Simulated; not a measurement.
Species: hydrogen fluoride with 4 H2O, sum formula H9O4F, net charge 0, singlet state. 
Geometry from a B3LYP-D3(BJ)/def2-TZVP optimisation:
SMILES: F.O.O.O.O
```xyz
14

F      0.9727     1.3683    -1.4340
H     -0.0002     1.3593    -1.2700
O     -1.8006    -0.0199     1.3232
H     -1.1141    -0.7353     1.3400
H     -1.7328     0.4326     2.1693
O      2.0889    -0.8161    -0.3025
H      1.7377    -0.0358    -0.7789
H      2.9345    -0.5450     0.0671
O     -1.4388     1.2465    -0.9742
H     -1.6285     0.8231    -0.0925
H     -1.9799     2.0376    -1.0479
O      0.1688    -1.8392     1.3027
H     -0.0241    -2.7255     0.9824
H      0.9068    -1.4971     0.7425
```


Quantity: enthalpy of formation at 298 K (from the atomisation energy, B3LYP-D3(BJ)/def2-TZVP harmonic zero-point and thermal terms from the program, and the atoms' enthalpies of formation in the G2/97 table; no spin-orbit terms, and no core term in the frozen-core levels), in kcal/mol. Valence correlation only, unless marked. Open shells are spin-unrestricted. Spin-orbit coupling is left out. No relativistic terms. The coupled-cluster limit lacks core correlation, which all-electron functionals hold. Basis-set limits of correlation are two-point, X^-3; Hartree-Fock from the larger set.

| level | program | enthalpy of formation at 298 K (kcal/mol) |
|---|---|---|
| HF/aug-cc-pVDZ | unnamed code | 43.5 |
| B97M-V/def2-TZVPD | unnamed code | -305.2 |
| B3LYP-D4/def2-TZVPD | unnamed code + dftd4 | -316.7 |
| PBE0/def2-SVP | unnamed code | -291.7 |
| MP2/STO-3G | unnamed code | -19.5 |

Task: Estimate the value at CCSD(T)/CBS(cc-pVTZ,cc-pVQZ) as computed with an electronic-structure code.

Result: -330.7 kcal/mol
